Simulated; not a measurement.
# doublet BH2F+ at 6 levels

Wanted: a comparison of 6 runs (U-r2SCAN/STO-3G, U-r2SCAN0/STO-3G, U-wB97M-V/STO-3G, UB3LYP/STO-3G, UBHLYP/STO-3G, UMP2/STO-3G) of doublet BH2F+. 

The results are computed with an electronic-structure code.

39 further runs of the same task are left out: 39 set aside as unsound or not needed.

## Step 1: The molecule

BH2F+: 4 atoms, total charge +1, spin state doublet. As SMILES of the parent species, `BF`. Geometry: relaxed at PBE0-D4/def2-TZVP. That shape belongs to the parent species and isn't relaxed for this state.

Bond lengths: B1–F2 1.317 Å, B1–H3 1.197 Å, B1–H4 1.198 Å. Angles: F2–B1–H3 117.8°, F2–B1–H4 117.8°, H3–B1–H4 124.4°.

## Step 2: The energy at U-r2SCAN/STO-3G (run 1)

File run.yaml:

```yaml
crystal:
  periodic: [false, false, false]
  atoms:
    - {symbol: B, position_ang: [-0.027300, -0.004000, -0.030800]}
    - {symbol: F, position_ang: [1.061200, -0.296700, 0.649900]}
    - {symbol: H, position_ang: [-1.012500, -0.649100, 0.186200]}
    - {symbol: H, position_ang: [0.034200, 0.889600, -0.825600]}
basis:
  gaussian:
    orbitals: STO-3G
total_charge: 1
magnetization:
  spin_polarized: true
  initial_magnetization: 1
hamiltonian:
  xc: r2scan
accuracy: high
```

Command:

```sh
$ dft run run.yaml --threads 1 --pin off --max-ram 2610MiB --events-out events.jsonl --progress --plain --runs-dir runs
```

Output:

```text
Warning: RAYON_NUM_THREADS=1 ignored (pool sized by the plan → 1); use --threads N
Functional definition: r2SCAN
  name "r2SCAN"
  parameter k0 = 0.174
  parameter k1 = 0.065
  parameter a1 = 4.9479
  exchange = r2scan_x(k0 = k0, k1 = k1, a1 = a1)
  correlation = r2scan_c
186 factors; integrals over basis functions are off by at most 8.6e-9 eV
mean field evaluation 1: about -3362.5917 eV, gradient 2.3e1 eV
mean field evaluation 2: about -3316.4810 eV, gradient 9.5e1 eV
mean field evaluation 4: about -3366.9999 eV, gradient 5.1e0 eV
mean field evaluation 8: about -3367.1101 eV, gradient 1.0e-1 eV
mean field evaluation 16: about -3367.1102 eV, gradient 3.1e-6 eV
mean field -3367.11015924 eV, -123.7390160428 hartree, gradient 3.0e-8 eV, S^2 0.755212; 0 other end points of the search recorded, 0 dependent functions left out
reference -3367.11015983 eV, -123.7390160646 hartree; 8, 7 occupied and 4, 5 virtual orbitals, 186 factors
Total energy: -3367.11015983 eV, -123.7390160646 hartree
```

It took 2.4 s on 1 thread of Arm Neoverse V1, shared host; peak memory 0.17 GiB.

## Step 3: The energy at U-r2SCAN0/STO-3G (run 2)

File job.yaml:

```yaml
basis:
  gaussian: {orbitals: STO-3G}
crystal:
  periodic: [false, false, false]
  atoms:
    - {symbol: B, position_ang: [-0.027300, -0.004000, -0.030800]}
    - {symbol: F, position_ang: [1.061200, -0.296700, 0.649900]}
    - {symbol: H, position_ang: [-1.012500, -0.649100, 0.186200]}
    - {symbol: H, position_ang: [0.034200, 0.889600, -0.825600]}
total_charge: 1
magnetization: {spin_polarized: true, initial_magnetization: 1}
hamiltonian: {xc: {name: r2SCAN0}}
accuracy: high
```

Command:

```sh
$ dft run job.yaml --threads 1 --pin off --max-ram 2610MiB --events-out events.jsonl --progress --plain --runs-dir runs
```

Output:

```text
Warning: RAYON_NUM_THREADS=1 ignored (pool sized by the plan → 1); use --threads N
Functional definition: r2SCAN0
  name "r2SCAN0"
  parameter a = 0.25
[... 3 set-up lines as earlier in the session ...]
  exchange = (1 - a)*r2scan_x(k0 = k0, k1 = k1, a1 = a1) + a*exact_x
[... 1 set-up line as earlier in the session ...]
186 factors; integrals over basis functions are off by at most 8.6e-9 eV
mean field evaluation 1: about -3361.8334 eV, gradient 2.3e1 eV
mean field evaluation 2: about -3337.1517 eV, gradient 7.7e1 eV
mean field evaluation 4: about -3366.7157 eV, gradient 2.2e0 eV
mean field evaluation 8: about -3366.7133 eV, gradient 4.6e-2 eV
mean field evaluation 16: about -3366.7133 eV, gradient 6.0e-7 eV
mean field -3366.71333931 eV, -123.7244331794 hartree, gradient 6.8e-8 eV, S^2 0.757637; 0 other end points of the search recorded, 0 dependent functions left out
reference -3366.71333977 eV, -123.7244331962 hartree; 8, 7 occupied and 4, 5 virtual orbitals, 186 factors
Total energy: -3366.71333977 eV, -123.7244331962 hartree
```

Run time: 2.1 s. Hardware: 1 thread of Arm Neoverse V1, shared host; peak memory 0.17 GiB.

## Step 4: A single-point energy at U-wB97M-V/STO-3G (run 3)

File input.yaml:

```yaml
crystal:
  periodic: [false, false, false]
  atoms:
    - {symbol: B, position_ang: [-0.027300, -0.004000, -0.030800]}
    - {symbol: F, position_ang: [1.061200, -0.296700, 0.649900]}
    - {symbol: H, position_ang: [-1.012500, -0.649100, 0.186200]}
    - {symbol: H, position_ang: [0.034200, 0.889600, -0.825600]}
basis:
  gaussian: {orbitals: STO-3G}
total_charge: 1
magnetization: {spin_polarized: true, initial_magnetization: 1}
hamiltonian: {xc: {name: wB97M-V}}
accuracy: high
```

Command:

```sh
$ dft run input.yaml --threads 1 --pin off --max-ram 2610MiB --events-out events.jsonl --progress --plain --runs-dir runs
```

Output:

```text
Warning: RAYON_NUM_THREADS=1 ignored (pool sized by the plan → 1); use --threads N
Functional definition: wB97M-V
  name "wB97M-V"
  parameter omega = 0.3/bohr
  parameter cx = 0.15
  parameter cx01 = 1.007
  parameter cx10 = 0.259
  parameter css00 = 0.443
  parameter css04 = -1.437
  parameter css10 = -4.535
  parameter css20 = -3.390
  parameter css43 = 4.278
  parameter cos00 = 1.000
  parameter cos10 = 1.358
  parameter cos20 = 2.924
  parameter cos21 = -8.812
  parameter cos60 = -1.390
  parameter cos61 = 9.142
  parameter b = 6.0
  parameter c = 0.01
  gx(w, u) = 1 - cx + cx01*u + cx10*w
  gss(w, u) = css00 + css04*u^4 + css10*w + css20*w^2 + css43*w^4*u^3
  gos(w, u) = cos00 + cos10*w + (cos20 + cos21*u)*w^2 + (cos60 + cos61*u)*w^6
  exchange = spin_sum(e_x_unif_sr(omega)*gx(b97_w, b97_u_x)) + cx*exact_x_sr(omega) + exact_x_lr(omega)
  correlation = spin_sum(e_c_pw_mod_same_spin*gss(b97_w, b97_u_same))
      + integral(e_c_pw_mod_opposite_spin*gos(b97_w_opposite, b97_u_opposite)) + vv10(b, c)
186 factors; integrals over basis functions are off by at most 8.6e-9 eV
106 factors; integrals over basis functions are off by at most 1.3e-9 eV
mean field evaluation 1: about -3361.8785 eV, gradient 2.5e1 eV
mean field evaluation 2: about -3352.5334 eV, gradient 5.8e1 eV
mean field evaluation 4: about -3367.9748 eV, gradient 1.0e0 eV
mean field evaluation 8: about -3367.9654 eV, gradient 8.1e-2 eV
mean field evaluation 16: about -3367.9655 eV, gradient 3.9e-6 eV
mean field -3367.96551918 eV, -123.7704499407 hartree, gradient 5.7e-8 eV, S^2 0.754362; 0 other end points of the search recorded, 0 dependent functions left out
reference -3367.96552099 eV, -123.7704500072 hartree; 8, 7 occupied and 4, 5 virtual orbitals, 186 factors
Total energy: -3367.96552099 eV, -123.7704500072 hartree
```

Wall time 12 s (1 thread of Arm Neoverse V1, shared host); peak memory 0.35 GiB.

Runs 4 to 5 aren't shown in full; the table further down has their settings and results.

## Step 5: The energy at UMP2/STO-3G (run 6)

File in.yaml:

```yaml
basis:
  gaussian:
    orbitals: STO-3G
crystal:
  periodic: [false, false, false]
  atoms:
    - {symbol: B, position_ang: [-0.027300, -0.004000, -0.030800]}
    - {symbol: F, position_ang: [1.061200, -0.296700, 0.649900]}
    - {symbol: H, position_ang: [-1.012500, -0.649100, 0.186200]}
    - {symbol: H, position_ang: [0.034200, 0.889600, -0.825600]}
total_charge: 1
magnetization:
  spin_polarized: true
  initial_magnetization: 1
correlation:
  method: mp2
  frozen_orbitals: {B: 1, F: 1, H: 0}
accuracy: high
```

Command:

```sh
$ dft run in.yaml --threads 1 --pin off --max-ram 2610MiB --events-out events.jsonl --progress --plain --runs-dir runs
```

Output:

```text
Warning: RAYON_NUM_THREADS=1 ignored (pool sized by the plan → 1); use --threads N
Functional definition: HF
  name "HF"
  exchange = exact_x
  correlation = 0
186 factors; integrals over basis functions are off by at most 8.6e-9 eV
mean field evaluation 1: about -3347.6222 eV, gradient 2.3e1 eV
mean field evaluation 2: about -3347.6472 eV, gradient 2.3e1 eV
mean field evaluation 4: about -3352.7413 eV, gradient 2.6e0 eV
mean field evaluation 8: about -3353.4443 eV, gradient 9.8e-1 eV
mean field evaluation 16: about -3353.4563 eV, gradient 6.3e-9 eV
mean field evaluation 32: about -3353.0548 eV, gradient 4.7e0 eV
mean field -3353.45634021 eV, -123.2372474483 hartree, gradient 1.3e-8 eV, S^2 0.761212; 4 other end points of the search recorded, 0 dependent functions left out
2 core orbitals not correlated: weight in the atoms' cores, before any rotation towards them, 1.000 or more for the frozen orbitals, at most 0.000 for the correlated occupied ones
reference -3353.45634021 eV, -123.2372474483 hartree; 6, 5 occupied and 4, 5 virtual orbitals, 186 factors
second order -1.42080305 eV of doubles, -0.00000000 eV of singles
Total energy: -3354.87714326 eV, -123.2894609974 hartree
```

Wall time 0.08 s (1 thread of Arm Neoverse V1, shared host).

## Step 6: All runs side by side

```tsv
run	level	frozen core orbitals	energy (Eh)	⟨S²⟩	wall time
1	U-r2SCAN/STO-3G	–	-123.739016	0.755	2.4 s
2	U-r2SCAN0/STO-3G	–	-123.724433	0.758	2.1 s
3	U-wB97M-V/STO-3G	–	-123.770450	0.754	12 s
4	UB3LYP/STO-3G	–	-123.777445	0.754	0.97 s
5	UBHLYP/STO-3G	–	-123.732544	0.758	0.97 s
6	UMP2/STO-3G	2	-123.289461	0.761	0.08 s
```

## Step 7: Summary of results

| quantity | value |
| --- | --- |
| run 6: total energy | -123.28946 Eh |
| run 6: correlation energy (2 core orbitals frozen) | -52.2 mEh |
| run 6: ⟨S²⟩ of the reference determinant | 0.761 |

What this shows: Totals of different functionals can't be ranked against each other. In runs 1, 2, 3, 4, 5, 6 the basis is minimal, so the values are rough. All runs together took 18 s, the longest 12 s.
